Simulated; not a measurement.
Program: an electronic-structure code. Geometries: PBE0-D4/def2-TZVP. ΔE: electronic, gas phase. CBS: MP2 limit from def2 TZ/QZ plus the TZ coupled-cluster correction, frozen cores. This one scheme is used for every species. Each species was taken in one conformer, which may not be the lowest.

Consider the substitution at a C–C bond: `C=C1CC(C#N)C1` + NH₃ → `N#CN` + `C=C1CCC1`.

| level | ΔE (kJ/mol) |
| --- | --- |
| CCSD(T)/def2-SVP | 35.9 |
| SCS-MP2/def2-QZVPP | 52.0 |

What does CCSD(T)/CBS give? (Estimate.)

The program gave: +51.0 kJ/mol. The listed levels differ from it by -15.1, 1.0 kJ/mol.

Largest T1 diagnostic among the species: 0.014.

In def2-TZVPP, CCSD(T) changes the Hartree–Fock value by +11.1 kJ/mol (the triples alone add +1.6 kJ/mol) and MP2 changes it by +14.7 kJ/mol. Leaving LDA and LC-ωPBE aside and taking each functional with its dispersion term where it has one, the values, not all of them listed here, spread over 7.2 kJ/mol, from PBE-D4 to ωB97M-V. LDA lies −3.7 kJ/mol from PBE without D4. The D4 term adds +4.1 kJ/mol with B3LYP and +2.6 kJ/mol with PBE0; it sums over pairs of atoms, weighted by their polarisabilities, and B3LYP, whose exchange is more repulsive, gets the larger term.

B3LYP here is the variant with VWN-RPA as its local correlation; programs differ in this.

CCSD(T)/CBS has its own doubt, a few kJ/mol and more with outer-core shells, so smaller differences from it don't rank the levels.

Wall times of runs on species here (4 to 14 atoms): CCSD(T)/def2-SVP single point (4 runs), 0.5 to 3.4 s each on 2 to 4 threads, plus one NVIDIA H100 GPU for one of the runs; PBE0-D4/def2-TZVP vibrational analysis (4 runs), 7.5 s to 2.5 min each on 2 to 4 threads, plus one NVIDIA H100 GPU for one of the runs. They ran on various AMD EPYC, Arm Neoverse and Intel Xeon processors. The hosts and some GPUs were shared, so the times are rough. The program was a development build.
